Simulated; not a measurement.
Results of rVV10 (plane waves, PAW) for 1T (CdI2-type) HfSe2.

Settings: plane-wave cutoff 520 eV, 12×12×6 k mesh (along the axes of the cell as run), Fermi–Dirac smearing 0.01 eV, scalar-relativistic PAW data made under PBE.

Energies at three volumes about the minimum:

| V (Å³/atom) | E − E_lowest (meV/atom) |
|---|---|
| 25.253 | 1.10 |
| 25.768 | 0.00 |
| 26.283 | 0.94 |

Question: Fit a parabola by hand: where is the minimum, and what is the bulk modulus?

Answer: Slopes: (0.00 − 1.10)/(25.768 − 25.253) = -2.136 and (0.94 − 0.00)/(26.283 − 25.768) = 1.825 meV/Å³. Curvature E″ = 2 × (1.825 − (-2.136))/(26.283 − 25.253) = 7.691 meV/Å⁶. From the middle of the first interval, the slope vanishes at V0 = 25.5105 − (-2.136)/7.691 = 25.788 Å³/atom. B = V0 E″ = 25.788 × 7.691 meV/Å³ × 0.1602 GPa per meV/Å³ = 31.8 GPa. The full Birch–Murnaghan fit to all volumes gives V0 = 25.770 Å³/atom and B0 = 31.5 GPa.

Shape and atoms are relaxed at each volume.

Note: the bulk modulus comes from volumes at which shape and atoms were relaxed.
